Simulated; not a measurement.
## A barrier at the coupled-cluster level

Start structure (C3H6F2, singlet), relaxed at PBE0-D4/def2-TZVP:

H1  (-1.124, -1.144, -1.009)
C2  (-0.062, -1.130, -0.751)
C3  (0.377, 0.260, -0.501)
F4  (0.192, 1.052, -1.565)
C5  (0.892, 0.778, 0.608)
H6  (-1.133, 0.809, 1.116)
F7  (-1.999, 0.711, 1.456)
H8  (0.492, -1.548, -1.595)
H9  (0.099, -1.751, 0.128)
H10  (1.185, 1.819, 0.651)
H11  (1.079, 0.142, 1.462)
(Å)

The step: C₃H₅F (C=C(C)F) + HF → C₃H₅F (C=C(C)F) + HF; bonds formed: H1–F7, C5–H6; bonds broken: H1–C2, H6–F7. Basis: def2-TZVPP and def2-QZVPP; cores frozen in the correlated methods. Extrapolation: Hartree–Fock as exp(−7.88 √X), correlation as X^−2.97. Energies below are by CCSD(T) at an estimated basis limit (MP2 extrapolated from triple and quadruple zeta, plus CCSD(T) − MP2 in triple zeta).

**Question.** What are the electronic barrier and the energy of the step, from the start structure to the end structure? (An estimate is asked for; the value comes from the calculation.)

**Answer.** By the calculation: Barrier 214.1 kJ/mol; step energy 0.0 kJ/mol (both ends alike: a degenerate step); reverse barrier, their difference, 214.1 kJ/mol. Barrier and step energy count from the start structure, the reverse barrier from the end structure.

The saddle point: One imaginary mode of 1626i cm⁻¹.
```csv
pair,start (Å),saddle (Å),end (Å)
H1–F7,3.21,1.39,0.93
C5–H6,2.09,1.25,1.09
H1–C2,1.09,1.25,2.09
H6–F7,0.93,1.39,3.21
```

Zero-point energy (harmonic, PBE0-D4): ZPE is 221.1 kJ/mol at the start and 209.1 kJ/mol at the saddle, so the barrier goes from 214.1 to 202.2 kJ/mol.

T1 diagnostic: at most 0.018.

For scale, one of the runs: CCSD(T)/def2-TZVPP, 239 basis functions, launched by `dft run in.yaml --threads 4 --pin off --events-out ev --progress --plain --max-ram 9574MiB`. Hardware: 4 CPU threads of a Oxide Virtual Turin-like, shared host. Wall time 99 s; peak host memory 5.1 GiB.
